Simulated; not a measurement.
Born–Oppenheimer molecular dynamics of C$_{2}$H$_{7}$B (10 atoms, charge 0, multiplicity 1). It goes on from the last frame of an earlier run, with new velocities.

Method: RKS CAM-B3LYP/6-31G* in the program.

```yaml
ensemble: NVE (velocity Verlet)
time_step: 0.5 fs
steps_asked: 150
starting_velocities_drawn_for: 500 K
seed: 898917
```

First frame:

```xyz
10
Properties=species:S:1:pos:R:3
B -0.065 -0.123 0.040
C -0.006 0.061 1.588
H -0.973 -0.041 2.107
H 0.710 -0.580 2.120
H 0.357 1.093 1.822
H 0.963 -0.386 -0.537
C -1.371 0.013 -0.799
H -1.678 -0.997 -1.094
H -2.233 0.440 -0.301
H -1.233 0.604 -1.722
```

What does the run give?

The run went to its last step.

```
steps done                                               : 150
time covered                                             : 75 fs
mean temperature over the second half                    : 259 K
spread of the potential energy over the second half      : 7.0 meV per atom
mean potential energy of the second half above the start : 25.0 meV per atom
```

The conserved energy stayed within 0.13 meV per atom of its start (net change 0.061 meV per atom), so the integration is sound. Over the second half the temperature averaged 0.52 of the 500 K drawn at the start: a run that starts near a minimum puts about half its kinetic energy into the potential. A run of 0.075 ps of so small a system gives no equilibrium averages.

What happens to the structure?

The same pairs are bonded in the first frame and the last. Pairs count as bonded within 1.25 times the sum of covalent radii (0.12 Å more for H–H). This is one draw of velocities; another would differ in detail.

How do temperature and energy run in time?


```
time (fs)  T (K)  potential energy less start (eV)  conserved less start (meV/atom)
      0.0    500                             0.000                             0.00
      3.5    321                             0.186                             0.09
      7.0    153                             0.360                             0.11
     10.5    224                             0.286                             0.07
     14.0    320                             0.187                             0.06
     17.5    281                             0.228                             0.06
     21.0    229                             0.280                             0.07
     24.5    209                             0.301                             0.09
     28.0    251                             0.258                             0.07
     31.5    327                             0.180                             0.06
     35.0    310                             0.197                             0.06
     38.5    186                             0.326                             0.09
     42.0    216                             0.295                             0.10
     45.5    383                             0.121                             0.04
     49.0    378                             0.127                             0.06
     52.5    274                             0.234                             0.08
     56.0    259                             0.250                             0.08
     59.5    279                             0.229                             0.07
     63.0    274                             0.234                             0.06
     66.5    203                             0.308                             0.09
     70.0    176                             0.336                             0.08
     73.5    214                             0.297                             0.08
```

The run took 4.1 min on 1 thread of Arm Neoverse V2, with other jobs on the host, peak memory 0.12 GiB.
